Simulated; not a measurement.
HCP, singlet: breathe scan

Starting geometry (PBE0/def2-TZVP stationary point for this spin, not checked as a minimum):

```xyz
3

C     0.0000    0.0000    0.1524
P     0.0000    0.0000   -1.3782
H     0.0000    0.0000    1.2258
```

From there all distances are scaled together; atoms are numbered as listed. Energies are in kcal/mol, counted from the starting geometry at the same level.

Basis 6-31G. Correlated methods freeze the noble-gas cores. Prefix R: restricted or restricted open-shell reference; prefix U: unrestricted. Active spaces: valence = (10e, 9o) chosen from the atoms' valence shells.

Unrestricted rows (U) aren't spin-pure: their determinants' ⟨S²⟩ exceeds S(S+1) by up to 3.00, so they mix in states of higher spin, at the starting point too. Runs in a small pair space aren't shown, since their orbitals change along the scan. A value is left out where its run failed or describes another state than the reference as far as symmetry and spin tell, or, spin-broken singlets apart, can't be checked.

Full CI is exact within this basis and frozen core; it isn't the basis-set limit. The frozen core follows each run's orbitals, which can shift R against U totals by a few meV.

```csv
scale of all distances,full CI,unpaired electrons (full CI),error UHF,error CISDTQ,error CASSCF (valence space),error NEVPT2 (valence space),error MRCISD (valence space),error MRCISD+Q (valence space)
0.886,57.6,0.09,-9.0,-0.4,-0.3,0.1,0.0,0.0
1.000,0.0,0.16,0.0,0.0,0.0,0.0,0.0,0.0
1.138,9.9,0.35,–,1.0,0.6,0.0,0.1,0.0
1.275,49.6,0.71,-11.3,2.8,1.4,0.2,0.1,0.0
1.480,113.1,1.68,-20.8,6.3,2.4,0.6,0.2,0.1
1.716,166.5,3.34,-49.0,12.5,2.1,1.4,0.4,0.2
1.973,193.0,5.53,-71.0,25.4,-1.3,1.7,0.1,0.1
2.357,198.6,6.00,-76.3,–,-3.9,1.3,-0.4,-0.3
```

Unpaired electrons are Σ n²(2−n)² over natural occupations. Errors are those of relative energies. In total energy the starting point itself misses full CI by: UHF 110.5, CISDTQ 1.0, CASSCF (valence space) 27.1, NEVPT2 (valence space) 7.2, MRCISD (valence space) 0.9, MRCISD+Q (valence space) 0.3 kcal/mol.

Spread of the error over the points with a reference, to 2.357 (largest less smallest): MRCISD+Q (valence space) 0.5, MRCISD (valence space) 0.8, NEVPT2 (valence space) 1.7, CASSCF (valence space) 6.3, CISDTQ 25.8 (7 of 8 points), UHF 76.3 (7 of 8 points) kcal/mol.

MRCISD+Q (valence space) stays parallel to the reference within 0.5 kcal/mol over the points shown. CASSCF lacks dynamic correlation, of which the bound molecule has more, so its curve rises 3.9 kcal/mol too little out to 2.357.

Cost: 187 timed runs behind this (inputs of 3 atoms; 2 unconverged or failed) lasted 0.18 s to 8.6 min of wall time each (median 2.3 s), on one thread of Arm Neoverse V1. For example: PBE0/6-31G (15 runs), 0.36 to 3.7 s each; PBE/6-31G (8 runs), 0.36 to 7 s each. Launch command: `dft run in.yaml --threads 1 --pin off --events-out ev --progress --plain --max-ram 2393MiB`. Each time covers all that its run computed. The hosts were shared, so the times are rough. The program was a development build.
